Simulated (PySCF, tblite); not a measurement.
## water and 2 × methanol

A gas-phase complex of water and 2 × methanol; neutral, singlet. The structure comes from a short search (6 tight-binding starts) and was relaxed by PBE0-D3(BJ)/def2-SVPD; another way of binding may lie lower. No frequency run checks that it is a minimum.

Parts: 1 = water (O), atoms 1–3; 2 = methanol (CO), atoms 4–9; 3 = methanol (CO), atoms 10–15.

| atom | part | x (Å) | y (Å) | z (Å) |
| --- | --- | --- | --- | --- |
| O1 | 1 | -0.540 | 0.028 | -0.379 |
| H2 | 1 | -0.069 | -0.098 | 0.472 |
| H3 | 1 | -0.473 | 0.960 | -0.593 |
| C4 | 2 | 0.699 | -1.776 | 2.619 |
| O5 | 2 | 1.100 | -0.983 | 1.531 |
| H6 | 2 | 1.514 | -2.434 | 2.964 |
| H7 | 2 | 0.426 | -1.107 | 3.445 |
| H8 | 2 | -0.179 | -2.400 | 2.377 |
| H9 | 2 | 1.304 | -1.553 | 0.761 |
| C10 | 3 | 0.372 | -3.328 | -1.185 |
| O11 | 3 | 1.059 | -2.124 | -0.946 |
| H12 | 3 | 0.022 | -3.398 | -2.228 |
| H13 | 3 | 1.069 | -4.156 | -1.002 |
| H14 | 3 | -0.498 | -3.450 | -0.516 |
| H15 | 3 | 0.454 | -1.369 | -1.074 |

Contacts between parts, classed by geometry: H2···O5 1.809 Å (hydrogen bond, 152°); H9···O11 1.817 Å (hydrogen bond, 153°); H15···O1 1.850 Å (hydrogen bond, 150°).

Interaction energies are complex less parts, with the parts frozen as they stand in it; counterpoise-corrected, in kcal/mol (PySCF).

Question: How strongly do the parts interact, level by level?

Answer: 
```json
{"level": "wB97M-D3(BJ)/def2-SVPD", "interaction": "-17.80", "superposition error removed": "-1.86"}
{"level": "PBE0-D3(BJ)/def2-SVPD", "interaction": "-18.75", "superposition error removed": "-1.87"}
```

Question: What holds them together? Decompose the wB97M-D3(BJ)/def2-SVPD energy: frozen parts, their antisymmetrised product, then relaxation.

Answer: electrostatic -34.8, Pauli repulsion +35.9, orbital relaxation -17.6, dispersion correction -3.2 kcal/mol, which sum to the value before the counterpoise correction; the Pauli term holds the exchange-correlation of the frozen density too. Of the attraction, 63 % is electrostatic, 32 % is orbital relaxation, 6 % is dispersion correction.

Question: Are the pair energies additive?

Answer: The pairs sum to -14.63 kcal/mol (1–2 -5.2, 1–3 -4.7, 2–3 -4.8); the rest of -3.17 is a many-body strengthening.

The parts were also relaxed and run alone, at the levels used for the complex: shieldings by PBE0/pcSseg-1; core levels by delta-SCF with SCAN, pcX-2 on the ionised atom and pcseg-1 elsewhere, spin-free X2C.

Question: What does binding change?

Answer: 
| property | alone | in the complex | change |
| --- | --- | --- | --- |
| O1–H2 bond (Å) | 0.961 | 0.980 | +0.019 |
| shielding of H2 (ppm) | 30.93 | 26.59 | -4.33 |
| shielding of O5 (ppm) | 332.0 | 326.0 | -6.0 |
| shielding of H9 (ppm) | 32.07 | 27.39 | -4.68 |
| shielding of O11 (ppm) | 332.0 | 324.8 | -7.2 |
| O1 1s core level (eV) | 539.76 | 538.99 | -0.77 |
| O5 1s core level (eV) | 539.01 | 538.44 | -0.56 |
| O11 1s core level (eV) | 539.01 | 538.52 | -0.48 |

The 4 runs behind this took 2.8 min in all, one thread each of Arm Neoverse V1 on a shared host, launched as `OMP_NUM_THREADS=1 python cluster_run.py task.json out`.
